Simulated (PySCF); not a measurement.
Isomers of C5H10O. Method: PySCF, TDDFT CAM-B3LYP/def2-SVPD, vertical, gas phase, core orbitals frozen in the response. Geometries: PBE0-D3(BJ)/def2-SVP; one conformer of each isolated species. Triplets are in the Tamm–Dancoff approximation.

Question: Rank by computed HOMO–LUMO gap, lowest first.
A. methyl isopropyl ketone, `CC(=O)C(C)C`
B. pentanal, `CCCCC=O`
C. 3-methyltetrahydrofuran, `C[C@H]1CCOC1`
D. cyclobutanemethanol, `OCC1CCC1`

Answer: A (9.34 eV), B (9.49 eV), C (10.09 eV), D (10.53 eV).

| SMILES | gap (eV) | LUMO (eV) | α (au) | first f ≥ 0.01 (nm) | T1 (eV) | S1 mainly |
| --- | --- | --- | --- | --- | --- | --- |
| CC(=O)C(C)C | 9.34 | 0.69 | 64.3 | 178 | 3.89 | H→L (86%) |
| CCCCC=O | 9.49 | 0.54 | 65.4 | 171 | 3.78 | H→L (98%) |
| C[C@H]1CCOC1 | 10.09 | 1.34 | 62.6 | 158 | – | H→L (64%) |
| OCC1CCC1 | 10.53 | 1.27 | 63.4 | 153 | 6.73 | H→L (78%) |

H and L stand for HOMO and LUMO; a dash means that no computed state gives the value.

Timing: 4 timed runs behind this (TDDFT CAM-B3LYP/def2-SVPD; inputs of 16 atoms) took 55 s to 2.7 min of wall time each, on one thread of Arm Neoverse V2 or Intel Xeon 6975P-C (where recorded). Some hosts were shared with other jobs, which can slow a run.
